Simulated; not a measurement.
Computed with an electronic-structure code on PBE0-D4/def2-TZVP structures; ΔE is electronic, products minus reactants. CBS: MP2 limit from def2 TZ/QZ plus the TZ coupled-cluster correction, frozen cores. DFT in def2-TZVPP. B3LYP here is the variant with VWN-RPA as its local correlation; programs differ in this. Each species was taken in one conformer, which may not be the lowest.

Reaction (isomerisation): `CCNC=S` → `C/C(S)=C/N`

```json
{"level": "r2SCAN-D4", "ΔE (kcal/mol)": "7.0"}
{"level": "B2PLYP", "ΔE (kcal/mol)": "7.6"}
{"level": "r2SCAN", "ΔE (kcal/mol)": "7.1"}
{"level": "PBE0", "ΔE (kcal/mol)": "6.5"}
{"level": "B3LYP", "ΔE (kcal/mol)": "7.9"}
{"level": "HF/def2-TZVPP", "ΔE (kcal/mol)": "8.4"}
{"level": "SCS-MP2/def2-TZVPP", "ΔE (kcal/mol)": "6.3"}
{"level": "CCSD/CBS(def2)", "ΔE (kcal/mol)": "5.4"}
```

(1) What does CCSD(T)/CBS give? (Best estimate.)

Largest T1 diagnostic among the species: 0.015.

Results:

(1) Computed: +5.6 kcal/mol. The listed levels differ from it by 1.4, 2.0, 1.5, 0.9, 2.3, 2.8, 0.7, -0.2 kcal/mol.

In def2-TZVPP, CCSD(T) changes the Hartree–Fock value by −2.2 kcal/mol (the triples alone add +0.2 kcal/mol) and MP2 changes it by −2.6 kcal/mol. The D4 term adds −1.2 kcal/mol with B3LYP and −0.6 kcal/mol with PBE0; it sums over pairs of atoms, weighted by their polarisabilities, and B3LYP, whose exchange is more repulsive, gets the larger term.

CCSD(T)/CBS has its own doubt, a few kJ/mol and more with outer-core shells, so smaller differences from it don't rank the levels.

Wall-clock times of runs on species here (12 atoms): PBE0-D4/def2-TZVPP single point (2 runs), 3 to 3.1 s each; r2SCAN-D4/def2-TZVPP single point (2 runs), 4.8 to 5.5 s each; PBE0-D4/def2-TZVP relaxation (2 runs), 30 to 40 s each; CCSD(T)/def2-TZVPP single point (2 runs), 2.8 to 3.3 min each. They ran on 4 threads of Arm Neoverse V1. The hosts were shared, so the times are rough. The program was a development build.
